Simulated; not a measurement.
Species: Ni, charge 0, triplet.

Quantity: first ionisation energy (Ni+ (doublet) against Ni (triplet)), in eV. Radicals and triplets start from unrestricted determinants; spin-orbit coupling is neglected. The -DK rows use spin-free X2C, correlate 3s3p of the metal (1s2s2p frozen) and give its partners the cc-pVXZ-DK valence sets. CBS(X,Y): correlation extrapolated as X^-3, Hartree-Fock from the larger set. A bracket is a step between two methods taken in the basis named. Functionals run without relativity, which enters their misses. Open-shell metal atoms are single determinants of the lowest configuration found, not pure terms.

Measured: 7.64 eV (NIST values in pymatgen's periodic table), between the lowest fine-structure levels.

| level | program | first ionisation energy (eV) | error against that value |
|---|---|---|---|
| PBE/def2-TZVPD | unnamed code | 8.04 | 0.40 |
| wB97X-V/def2-TZVPD | unnamed code | 7.34 | -0.30 |
| wB97M-V/def2-TZVPD | unnamed code | 7.36 | -0.28 |
| MP2/cc-pwCVTZ-DK | unnamed code | 6.46 | -1.18 |
| CCSDT(Q)/cc-pwCVTZ-DK | unnamed code | 7.68 | 0.04 |
| CCSD(T)/CBS(cc-pwCVTZ-DK,cc-pwCVQZ-DK) + [CCSDT(Q) - CCSD(T)]/cc-pwCVTZ-DK | unnamed code | 7.61 | -0.03 |

The program is a code for electronic structure.
